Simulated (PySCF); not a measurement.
Gas-phase reaction: 4 HCOOH = CH₃COOH + 2 CO₂ + 2 H₂O

Energies from PySCF, thermal terms from the rigid-rotor harmonic-oscillator model, ideal gas at 1 bar. The comparison is the NASA 1993 polynomial table, which mixes measured and estimated data. † marks an energy on the PBE0/def2-TZVP geometry and frequencies; other levels use their own. MP2 and CCSD(T) freeze the core. 6-31G* has spherical d functions here. All species are closed-shell singlets. MP2 isn't extrapolated to the basis-set limit; its ΔH°(298 K) is -188.6 kJ in def2-SVP and -209.9 kJ in def2-TZVPP. CCSD(T) isn't extrapolated to the basis-set limit; its ΔH°(298 K) is -162.2 kJ in def2-SVP and -184.8 kJ in def2-TZVPP. The harmonic model lacks anharmonicity and excited electronic states, which grow with temperature; levels with a mode under 35 cm⁻¹ are left out. Internal rotation in HCOOH, CH₃COOH is treated as a harmonic vibration of one conformer, which makes the entropy rough.

| level | ΔH°(298 K), kJ | minus table | ΔG°(1400 K), kJ |
|---|---|---|---|
| table | -188.6 | - | -318.5 |
| CCSD(T)/def2-SVP† | -162.2 | 26.4 | -316.4 |
| CCSD(T)/def2-TZVPP† | -184.8 | 3.8 | -339.0 |
| HF/6-31G* | -151.2 | 37.4 | -303.8 |
| MP2/def2-TZVPP† | -209.9 | -21.3 | -364.1 |
| PBE/def2-SVP | -112.0 | 76.6 | -269.9 |
| PBE/def2-TZVP† | -160.4 | 28.2 | -314.6 |
| PBE0/def2-QZVP† | -172.2 | 16.4 | -326.4 |
| PBE0/def2-SVP† | -120.4 | 68.2 | -274.6 |
| PBE0/def2-TZVP | -161.9 | 26.7 | -316.2 |
| ωB97M-V/def2-TZVP† | -161.9 | 26.7 | -316.1 |
